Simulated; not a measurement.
The input, for the program:

```yaml
crystal:
  periodic: [false, false, false]
  atoms:
    - {symbol: Si, position_ang: [0.000000, 0.000000, 1.729667]}
    - {symbol: P, position_ang: [0.000000, 0.000000, -4.942333]}
    - {symbol: H, position_ang: [0.000000, 0.000000, 3.212667]}
basis:
  gaussian: {orbitals: 6-31G}
correlation: {active_space: {window: {electrons: 2, orbitals: 2}, states: [{multiplicity: 2, weights: []}]}}
```

```sh
$ dft run in.yaml --threads 1 --pin off --events-out ev --progress --plain --max-ram 2393MiB
```

Problem. One thing in this input was set wrong on purpose, beside settings that are merely unusual. What is the gravest fault, and what does the program do?

Solution. Impossible set of states or weights. How the run ends: refused.
```
Error: set 0 has no weights, but each of its states needs one positive weight
```

The run behind this (3 atoms in its input) lasted 0.03 s of wall time on one thread of Arm Neoverse V2. The host was shared, and the program was a development build.
